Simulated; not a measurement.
Pulling on the O1–H2 bond in OH (multiplicity 2 held). Energies count from the point at 0.977 Å.


Restricted levels (R-, RO-) in cc, def2 and unpolarised 6-31G sets keep to the state of the molecule at rest. U- levels take the lowest unrestricted solution at each point, which mixes spins at long bonds. Active spaces are followed from rest. Levels need not reach the same state.

Correlated levels freeze the cores.

Run with an electronic-structure code (Gaussian orbitals). Values without a source in brackets are computed.

Energies in kcal/mol.

```csv
R (Å),RO-PBE/cc-pVTZ,U-CCSD/cc-pVTZ,"FIC-MRCISD on CASSCF(7,5)/cc-pVTZ","FIC-MRCISD+Q on CASSCF(7,5)/cc-pVTZ"
0.781,35.3,32.3,32.4,32.6
0.879,7.3,5.7,5.8,5.9
0.977,0.0,0.0,0.0,0.0
1.074,3.5,5.0,4.9,4.8
1.172,12.4,15.3,14.9,14.8
1.319,29.7,34.2,33.3,33.3
1.465,48.0,53.2,51.3,51.4
1.709,75.5,78.8,74.8,75.3
1.954,97.7,93.0,88.9,89.7
2.247,117.6,99.0,96.6,97.6
2.637,135.1,100.9,99.9,101.1
3.126,147.5,101.3,100.8,102.0
3.907,156.1,101.4,101.1,102.3
```

Doubts at one or more of the structures used: a restricted determinant that unrestricted orbitals would lower (RO-PBE/cc-pVTZ); a spin-contaminated determinant (U-CCSD/cc-pVTZ); T1 above 0.05 (U-CCSD/cc-pVTZ).

The program is a first-principles code.
